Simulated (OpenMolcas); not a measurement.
# HNO (nitroxyl): a chain of runs

Wanted: the energy (HF/STO-3G), then a single-point energy (FCI/STO-3G) of HNO (nitroxyl). 

Program for the calculation: OpenMolcas 26.06.

### 1 The structure to begin with

HNO: 3 atoms, total charge 0, spin state singlet. SMILES: `N=O`. The start is not the relaxed shape. At this shape the atoms don't form one bonded unit as the SMILES string has it.

Bond lengths: N1–H3 1.062 Å.

### 2 The energy at HF/STO-3G (run 1)

File step1.inp:

```
* HNO Hartree-Fock

&gateway
  baslib=$CurrDir
  basisset
  N.STO-3G....
  N1 -1.842699 0.116007 -0.986163 angstrom
  End of Basis
  basisset
  O.STO-3G....
  O2 0.768580 0.418030 0.466150 angstrom
  End of Basis
  basisset
  H.STO-3G....
  H3 -2.059399 -0.896453 -1.222763 angstrom
  End of Basis

&seward

&scf
  prorbitals=1 1
```

The basis set STO-3G is read from a file made from the Basis Set Exchange's data (not shown).

Run with:

```
$ export MOLCAS_MEM=1860
$ pymolcas step1.inp > step1.log
```

Output, shortened:

```text
--- Start Module: gateway ---
[...]
       Convergence after  18 Iterations
[...]
      Total electronic charge=   16.000000
      Total            charge=   -0.000000
[...]
      Dipole Moment (debye):
      Origin of the operator (angstrom)=   -0.5027    0.2389   -0.2447
                   X= -3.0100E-01               Y= -1.2338E+00               Z= -3.0836E-01           Total=  1.3069E+00
      Quadrupole Moment (debye*angstrom):
[...]
--- Stop Module: scf /rc=_RC_ALL_IS_WELL_ ---
[...]
```

It took 1.4 s on 1 thread of Arm Neoverse V2, shared host; peak memory 0.37 GiB.

### 3 The energy at FCI/STO-3G (run 2)

File step2.inp:

```
>>> EXPORT MOLCAS_PRINT=2
&GATEWAY
BASLIB
$CurrDir
BASISSET
N.STO-3G....
N1 -1.842699 0.116007 -0.986163 angstrom
End of Basis
BASISSET
O.STO-3G....
O2 0.768580 0.418030 0.466150 angstrom
End of Basis
BASISSET
H.STO-3G....
H3 -2.059399 -0.896453 -1.222763 angstrom
End of Basis
&SEWARD
&RASSCF
FILEORB
$CurrDir/step1.ScfOrb
SPIN
1
NACTEL
12 0 0
INACTIVE
2
RAS2
9
CIROOT
3 3 1
ORBLISTING
Nothing
ORBAPPEAR
Compact
CIONLY
```

The basis set STO-3G is read from a file made from the Basis Set Exchange's data (not shown).

Run with:

```
$ export MOLCAS_MEM=1860
$ pymolcas step2.inp > step2.log
```

Output, shortened:

```text
--- Start Module: gateway ---
[...]
      printout of CI-coefficients larger than  0.05 for root  1
[... 1 line left out ...]
      conf/sym  111111111     Coeff  Weight
[... 8 lines left out ...]
      energy=    -128.092052
[... 8 lines left out ...]
      printout of CI-coefficients larger than  0.05 for root  3
[... 1 line left out ...]
      conf/sym  111111111     Coeff  Weight
[...]
      Natural orbitals and occupation numbers for root  2
[... 6 lines left out ...]
      *                                                    Final results                                                     *
[... 6 lines left out ...]
      RASSCF energy for state  3                   -128.09101687
[...]
::    RASSCF root number  1 Total energy:   -128.09215837
[...]
::    RASSCF root number  3 Total energy:   -128.09101687
[...]
      Total electronic charge=   16.000000
      Total            charge=   -0.000000
[...]
      Dipole Moment (debye):
      Origin of the operator (angstrom)=   -0.5027    0.2389   -0.2447
                   X= -2.3075E-01               Y= -1.1398E+00               Z= -2.5919E-01           Total=  1.1914E+00
      Quadrupole Moment (debye*angstrom):
[...]
--- Stop Module: rasscf /rc=_RC_ALL_IS_WELL_ ---
[...]
```

Run time: 1.8 s. Hardware: 1 thread of Arm Neoverse V2, shared host; peak memory 0.37 GiB.

The roots found:

```tsv
excited state	energy (eV)
1	0.003
2	0.031
```

### 4 What came out

| quantity | value |
| --- | --- |
| run 1, HF/STO-3G: total energy | -127.79973 Eh |
| run 1, HF/STO-3G: dipole moment | 1.31 D |
| run 1, HF/STO-3G: HOMO energy | -9.50 eV |
| run 1, HF/STO-3G: LUMO energy | 5.69 eV |
| run 1, HF/STO-3G: HOMO–LUMO gap | 15.19 eV |
| run 2, FCI/STO-3G: total energy | -128.09216 Eh |
| run 2, FCI/STO-3G: dipole moment (CASSCF density) | 1.21 D |
| run 2, FCI/STO-3G: lowest excitation energy within this active space | 0.00 eV |

In words: One bond (run 1, HF/STO-3G) is far stretched, which a spin-restricted single reference describes badly; a broken-symmetry solution may lie lower.
